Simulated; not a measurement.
One start relaxed at several levels (unnamed code in def2-TZVP; correlated levels with the program's default frozen cores; PBE unrestricted, r2SCAN unrestricted, B3LYP (VWN5) unrestricted, PBE0 unrestricted, CCSD(T) unrestricted): SiH4, multiplicity 1.

```xyz
5

Si     0.0003    -0.0088    -0.0306
H     -0.1631     1.1984    -0.7856
H     -0.7475     0.1354     1.2478
H      1.4339    -0.1693     0.3069
H     -0.5235    -1.1557    -0.7386
```
Charge 0, spin multiplicity 1.

CCSD(T) started from a stationary point reached with PBE0/def2-TZVP. Bonds are judged by distance (1.2 times the sum of covalent radii, 1.32 for bridging hydrogen, 1.5 where pieces are held stiffly; atoms across a flat four-ring of two O, N, S or halogen bridges, and doubly bridged s-block atoms, are not joined).

| level | first stationary point | lowering from it (kcal/mol) | final structure | point group | Si–H bonds (Å) | lowest mode (cm⁻¹) | rough cost (core-s, shared machine) |
|---|---|---|---|---|---|---|---|
| PBE | minimum | 0.0 | same bonds, tetrahedral | Td | 1.493 | 872 | 20 |
| r2SCAN | minimum | 0.0 | same bonds, tetrahedral | Td | 1.483 | 907 | 20 |
| B3LYP (VWN5) | minimum | 0.0 | same bonds, tetrahedral | Td | 1.481 | 923 | 10 |
| PBE0 | minimum | 0.0 | same bonds, tetrahedral | Td | 1.485 | 907 | 10 |
| CCSD(T) | minimum | 0.0 | same bonds, tetrahedral | Td | 1.481 | 930 | 80 (from a pre-relaxed start) |

No other multiplicity that converged ends lower.
PBE, r2SCAN, B3LYP (VWN5), PBE0: At the end point <S²> = 0.00.
CCSD(T): At the end point <S²> of the reference = 0.00.
